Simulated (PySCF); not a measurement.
An unknown is described by computed data only.

Formula: C4H9Cl.

| Item | Value |
| --- | --- |
| NMR, other nuclei | isotropic shieldings of nuclei other than C and H, by class: 782 (1 Cl) ppm [GIAO PBE0/pcSseg-2] |
| Rotational structure | rotational constants A, B, C: 4.642, 3.152, 2.033 GHz [PBE0-D3(BJ)/def2-TZVP] |
| 1H NMR | chemical shifts (computed TMS as zero) by class: 3.80 (1 H), 1.67 (1 H), 1.45 (1 H), 1.42 (3 H), 1.11 (3 H) ppm [GIAO PBE0/pcSseg-2] |
| Dipole | 2.20 D [CAM-B3LYP/aug-cc-pVTZ] |
| UV, strongest line | among the 10 lowest singlet transitions: S5 at 8.15 eV (152 nm, f = 0.046) [TDDFT CAM-B3LYP/aug-cc-pVTZ] |
| Triplet | lowest triplet excitation (Tamm–Dancoff): 6.64 eV [TDA CAM-B3LYP/aug-cc-pVTZ] |
| UV, first state | lowest singlet excitation: 7.30 eV (170 nm, f = 0.002) [TDDFT CAM-B3LYP/aug-cc-pVTZ] |
| 13C NMR | chemical shifts (computed TMS as zero) by class: 67.8 (1 C), 38.6 (1 C), 29.2 (1 C), 14.5 (1 C) ppm [GIAO PBE0/pcSseg-2] |

Gas-phase values; electronic properties from PySCF, density fitting. Levels stand in brackets. The structure is a single PBE0-D3(BJ)/def2-TZVP conformer in the gas phase; no vibrational or solvent corrections. Each NMR value is the plain mean over a class of atoms that symmetry, rotation or inversion makes alike.

Q: Give a SMILES that accounts for the data.

A: Numbering: `[CH3:1][CH2:2][C@H:3]([CH3:4])[Cl:5]`. Its formula, C4H9Cl, gives 0 degrees of unsaturation, so no ring and no π bond. 4 carbons fall into 4 classes; from least to most shielded: sp3 C–Cl carbon [C3] (67.8 ppm), chain CH2 carbon [C2] (38.6 ppm), methyl carbon [C4] (29.2 ppm), methyl carbon [C1] (14.5 ppm). Hydrogen classes from least to most shielded: 1 H on an sp3 C–Cl carbon, C3 (3.80 ppm), 1 H on a chain CH2 carbon, C2 (1.67 ppm), 1 H on a chain CH2 carbon, C2 (1.45 ppm), 3 H on a methyl carbon, C4 (1.42 ppm), 3 H on a methyl carbon, C1 (1.11 ppm, a mean of values up to 0.9 ppm apart in this geometry). The other shieldings belong to: 782 ppm, alkyl chlorine [Cl5]. The optimised geometry has point group C1 and is an asymmetric top. Structure: `CC[C@H](C)Cl`. Computed isomers that give other values at the same levels: `CC(C)CCl` (rotational constant A: 7.608 GHz; this holds for the one conformer computed); `CCCCCl` (rotational constant A: 17.130 GHz; this holds for the one conformer computed). The assignments are read from this structure; whether some other isomer fits the data as well wasn't checked. The mirror image fits equally.

The values belong to the conformer `[CH3:1][CH2:2][C@H:3]([CH3:4])[Cl:5]`: C1–C2–C3–C4 -175°.

Wall time of the runs with 14 atoms in the input: PBE0/pcSseg-2 NMR shielding, 93 s on 2 threads; PBE0-D3(BJ)/def2-TZVP geometry optimisation (3 runs), 1.8 to 4.4 min each on 1 to 2 threads; TDDFT CAM-B3LYP/aug-cc-pVTZ, 2.8 min on 2 threads. They ran on various Arm Neoverse and Intel Xeon processors. This isn't a like-for-like benchmark. The hosts were shared with other jobs.
